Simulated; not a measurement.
C5H7N can be A, `Cc1ccc[nH]1`, or B, `Cn1cccc1`.

Program: an electronic-structure code. Geometries: PBE0-D4/def2-TZVP. ΔE: electronic, gas phase. CCSD(T)/CBS adds triple-zeta CCSD(T) − MP2 to the extrapolated MP2 energy (def2 sets, frozen cores). Functionals use def2-TZVPP.

A:

Z-matrix (Å, degrees):
```
C
C 1 1.484
H 1 1.095 2 112.1
H 1 1.095 2 112.1 3 -121.1
H 1 1.090 2 109.8 3 119.5
C 2 1.373 1 131.1 3 -119.3
N 2 1.366 1 122.0 3 60.7
C 6 1.418 2 107.9 1 180.0
H 6 1.079 2 125.2 1 -0.0
C 7 1.366 2 110.5 1 -180.0
H 7 1.004 2 124.6 1 0.0
H 8 1.079 6 127.0 2 180.0
H 10 1.078 7 121.3 2 180.0
```

B:

```xyz
13

C    -1.0694   -1.5113   -0.2041
N    -0.2549   -0.3321   -0.0879
C     1.0757   -0.2603   -0.3777
C     1.5218    0.9958   -0.0512
C     0.4142    1.7101    0.4627
C    -0.6639    0.8617    0.4294
H    -1.0355   -2.1166    0.7066
H    -0.7206   -2.1177   -1.0405
H    -2.1039   -1.2258   -0.3963
H     1.5953   -1.1082   -0.7957
H     2.5283    1.3616   -0.1800
H     0.4026    2.7325    0.8063
H    -1.6896    1.0102    0.7284
```

Q: Which is lower in electronic energy at CCSD(T)/CBS, and by how much? (Best estimate.)

A: The calculation gave: A, by 7.2 kcal/mol.

Q: Give E(B) − E(A) in kcal/mol with CCSD/def2-TZVPP, HF/def2-TZVPP, ωB97M-V, PBE0-D4, CCSD(T)/def2-SVP, r2SCAN-D4, MP2/def2-TZVPP. (An estimate is asked.)

A: the program gave: CCSD/def2-TZVPP 7.0, HF/def2-TZVPP 7.0, ωB97M-V 7.4, PBE0-D4 7.6, CCSD(T)/def2-SVP 6.3, r2SCAN-D4 7.4, MP2/def2-TZVPP 6.7. None reverses the order clearly.

Q: Does the order hold for the free energy at 298.15 K (harmonic terms from PBE0-D4)? (An estimate is asked.)

A: The calculation gave: Yes: G(B) − G(A) = +7.2 kcal/mol.

Largest T1 diagnostic: 0.011.

At CCSD(T), def2-SVP lies −0.9 kcal/mol from the extrapolated value and def2-TZVPP −0.4 kcal/mol. Leaving LDA and LC-ωPBE aside and taking each functional with its dispersion term where it has one, the values, not all of them listed here, spread over 1.4 kcal/mol, from BLYP-D4 to B97M-V.

Wall times of runs on species here (13 atoms): BLYP-D4/def2-TZVPP single point (2 runs), 1.8 to 2.4 s each; PBE0-D4/def2-TZVPP single point (2 runs), 2.2 to 3 s each; CCSD(T)/def2-SVP single point (2 runs), 3.8 to 9.5 s each; B97M-V/def2-TZVPP single point (2 runs), 5.5 to 10 s each; PBE0-D4/def2-TZVP relaxation (2 runs), 16 to 25 s each; CCSD(T)/def2-TZVPP single point (2 runs), 2.8 to 4.8 min each. They ran on 4 threads of Arm Neoverse V2 or Intel Xeon 6975P-C. The hosts were shared, so the times are rough. The program was a development build.
